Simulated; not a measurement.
Reaction (formal hydrolysis of a C–S bond): `C/N=C(\C)S` + H₂O → `C/N=C(\C)O` + H₂S

Gas-phase electronic energies from the program, PBE0-D4/def2-TZVP geometries. CCSD(T)/CBS is the MP2 limit (def2-TZVPP, def2-QZVPP) plus CCSD(T) − MP2 in def2-TZVPP, frozen cores. This one scheme is used for every species. Double bonds are as drawn, so ΔE can hold a change between cis and trans. DFT in def2-TZVPP. B3LYP here is the variant with VWN-RPA as its local correlation; programs differ in this. Each species was taken in one conformer, which may not be the lowest.

`C/N=C(\C)S`:

Z-matrix (Å, degrees):
```
C
N 1 1.445
H 1 1.097 2 112.3
H 1 1.090 2 109.1 3 119.6
H 1 1.097 2 112.1 3 -120.9
C 2 1.262 1 118.3 3 59.1
S 6 1.764 2 120.1 1 179.9
C 6 1.501 2 126.6 1 -0.0
H 7 1.343 6 94.8 2 0.0
H 8 1.089 6 112.2 2 179.8
H 8 1.093 6 110.0 2 58.8
H 8 1.093 6 109.9 2 -59.2
```

H₂O:

```xyz
3

O    -0.386   -0.016    0.049
H     0.176    0.761    0.086
H     0.209   -0.745   -0.136
```

`C/N=C(\C)O`:

Z-matrix (Å, degrees):
```
C
N 1 1.441
H 1 1.098 2 112.5
H 1 1.090 2 109.2 3 119.3
H 1 1.098 2 112.4 3 -121.4
C 2 1.261 1 118.7 3 60.4
O 6 1.348 2 119.3 1 -180.0
C 6 1.493 2 128.0 1 -0.0
H 7 0.968 6 105.5 2 0.0
H 8 1.088 6 111.0 2 179.6
H 8 1.093 6 110.1 2 -59.3
H 8 1.093 6 110.1 2 58.5
```

H₂S:

```xyz
3

S     0.132    0.009   -0.605
H    -0.973   -0.274    0.100
H     0.841    0.264    0.505
```

(1) Is it downhill or uphill in electronic energy at CCSD(T)/CBS, and by how much? (Estimate.)

(2) What do these levels give: PBE-D4, PBE0-D4, B3LYP-D4, ωB97X-V, ωB97M-V, PBE, r2SCAN, CCSD/def2-TZVPP, MP2/def2-QZVPP, SCS-MP2/def2-QZVPP, HF/CBS(def2), CCSD/CBS(def2)? (Estimate.)

Largest T1 diagnostic among the species: 0.013.

Answers

(1) Computed: Downhill: ΔE = -11.2 kJ/mol.

(2) The calculation gave: PBE-D4 -15.7, PBE0-D4 -18.6, B3LYP-D4 -18.6, ωB97X-V -25.1, ωB97M-V -22.8, PBE -19.7, r2SCAN -21.5, CCSD/def2-TZVPP -21.1, MP2/def2-QZVPP -5.2, SCS-MP2/def2-QZVPP -10.3, HF/CBS(def2) -37.7, CCSD/CBS(def2) -14.8 kJ/mol.

The D4 term adds +6.6 kJ/mol with B3LYP and +3.5 kJ/mol with PBE0; it sums over pairs of atoms, weighted by their polarisabilities, and B3LYP, whose exchange is more repulsive, gets the larger term. In def2-TZVPP, CCSD(T) changes the Hartree–Fock value by +20.7 kJ/mol (the triples alone add +3.7 kJ/mol) and MP2 changes it by +29.2 kJ/mol.

Wall-clock times of runs on species here (3 to 12 atoms): B97M-V/def2-TZVPP single point (3 runs), 0.55 to 4.2 s each; PBE0-D4/def2-TZVPP single point (4 runs), 0.2 to 3.1 s each; wB97X-V/def2-TZVPP single point (4 runs), 0.45 to 8 s each; wB97M-V/def2-TZVPP single point (4 runs), 0.55 to 12 s each; PBE0-D4/def2-TZVP relaxation (4 runs), 0.6 to 31 s each; CCSD(T)/def2-TZVPP single point (4 runs), 0.3 s to 3 min each. They ran on 2 to 4 threads of Arm Neoverse V1 or Intel Xeon Platinum 8488C (where recorded). Some hosts were shared, and the program was a development build.
